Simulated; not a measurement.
Job for the program: R-CCSD(T)/aug-cc-pVDZ on CH4 (SMILES C) with ghost functions, monomers drawn apart or pushed together.

Input:
```yaml
crystal:
  periodic: [false, false, false]
  atoms:
    - {symbol: C, position_ang: [0.10154463, -0.06870056, -0.20314418]}
    - {symbol: H, position_ang: [-0.57459387, -0.84581333, 0.15010535]}
    - {symbol: H, position_ang: [0.16497005, -0.10926554, -1.28954688]}
    - {symbol: H, position_ang: [-0.27483586, 0.90662026, 0.10205640]}
    - {symbol: H, position_ang: [1.09077818, -0.22655384, 0.22404995]}
basis:
  gaussian:
    orbitals: aug-cc-pVDZ
    ghost_atoms:
      - {symbol: Ge, position_ang: [-0.18276866, 0.12364739, 5.12433667]}
      - {symbol: H, position_ang: [0.42870079, 1.43351703, 4.60723810]}
      - {symbol: H, position_ang: [-0.27850426, 0.17467933, 6.65691587]}
      - {symbol: H, position_ang: [0.70572800, -1.05686443, 4.70741729]}
      - {symbol: H, position_ang: [-1.58729095, -0.05653447, 4.53116565]}
magnetization: {spin_polarized: false}
correlation: {method: ccsd_t, electrons: outside_noble_gas}
scf: {lower_state_search: off}
```

The log:

```
WARN dft: RAYON_NUM_THREADS=1 ignored (pool sized by the plan → 1); use --threads N
Functional definition: HF
these checks for a lower state are left out or cut short: stability, starts, cluster_reference, orbital_swaps, neighbouring_geometries, increment
integrals: 0.24 GiB planned
1103 factors; integrals over basis functions are off by at most 1.1e-3 eV
mean field: 0.20 GiB planned
mean field evaluation 1: about -1092.4785 eV, gradient 2.4e1 eV
mean field evaluation 2: about -1092.4785 eV, gradient 2.4e1 eV
mean field evaluation 4: about -1093.8766 eV, gradient 1.5e0 eV
mean field evaluation 8: about -1093.8882 eV, gradient 1.9e-4 eV
mean field -1093.88820379 eV, -40.1996500251 hartree, gradient 8.5e-7 eV, S^2 0.000000; 0 other end points of the search recorded, 0 dependent functions left out
1 core orbitals not correlated
reference -1093.88820379 eV, -40.1996500251 hartree; 4, 4 occupied and 126, 126 virtual orbitals, 1103 factors
second order -4.57073512 eV of doubles, -0.00000000 eV of singles
coupled cluster: 0.70 GiB planned
cycle   1  -5.04498464 eV  change   -4.7e-1 eV  update   4.2e-2
cycle   2  -5.19467561 eV  change   -1.5e-1 eV  update   1.3e-2
cycle   3  -5.20558249 eV  change   -1.1e-2 eV  update   3.0e-3
cycle   4  -5.20583085 eV  change   -2.5e-4 eV  update   7.9e-4
cycle   5  -5.20581974 eV  change    1.1e-5 eV  update   1.9e-4
cycle   6  -5.20585509 eV  change   -3.5e-5 eV  update   5.5e-5
cycle   7  -5.20587137 eV  change   -1.6e-5 eV  update   1.2e-5
cycle   8  -5.20587473 eV  change   -3.4e-6 eV  update   3.4e-6
perturbative correction -0.12239523 eV, -0.0044979416 hartree
Total energy: -1099.21647374 eV, -40.3954603344 hartree
Checks for a lower state left out: stability, starts, cluster_reference, orbital_swaps, neighbouring_geometries, increment
```

The calculation finished and met its thresholds.

Cost: very roughly 6 core-seconds.
